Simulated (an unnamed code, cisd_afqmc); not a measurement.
Species: C$_{2}$H$_{5}$Cl, charge 0, singlet. C2H5Cl (SMILES CCCl).
B3LYP-D3(BJ)/def2-TZVP minimum from the unnamed code:
```
C
H 1 1.0874
H 1 1.0874 2 109.04
C 1 1.5122 2 112.08 3 -124.70
H 4 1.0899 1 111.03 2 -58.14
H 4 1.0899 5 108.44 1 122.25
H 4 1.0932 5 108.41 6 117.50
Cl 1 1.8106 2 105.94 3 113.62
```
Charge 0, spin multiplicity 1.

Atomisation energy term by term, kcal/mol (programs: unnamed code, cisd_afqmc). Open shells are spin-unrestricted; no spin-orbit coupling. Cores are frozen in correlated methods. Rows without X2C or -DK are non-relativistic. AFQMC/CISD: phaseless, guided by CISD from CCSD amplitudes; bars are statistical, one sigma. Outlying blocks are dropped, and bars are widened where a walk drifts. Over all cases where full CI ran beside it in this data, AFQMC minus full CI had a median of +0.1 mEh and passed +0.4 mEh in a tenth of the cases. CBS(X,Y): correlation extrapolated as X^-3, Hartree-Fock from the larger set. A bracket is a step between two methods taken in the basis named. 'core' is core correlation in cc-pwCVTZ (1s frozen past Ne), 'X2C' scalar relativity in cc-pVTZ-DK, both at CCSD(T). Where a partner has so few electrons that a lower coupled-cluster level is exact, that level stands in.

```csv
term,basis,kcal/mol
Hartree-Fock,cc-pV(Q+d)Z,522.87
CCSD correlation,"CBS(cc-pV(T+d)Z,cc-pV(Q+d)Z)",159.06
(T),"CBS(cc-pV(T+d)Z,cc-pV(Q+d)Z)",9.41
CCSDT(Q) - CCSD(T),cc-pV(D+d)Z,0.32
core correlation,cc-pwCVTZ,2.41
scalar relativity,"X2C, cc-pVTZ-DK",-0.58
minus zero-point energy,"B3LYP-D3(BJ)/def2-TZVP, harmonic",-41.67
sum: D0,,651.8
```

The step beyond CCSD(T) by other levels: AFQMC/CISD in cc-pV(D+d)Z 0.52 ± 0.28 kcal/mol.
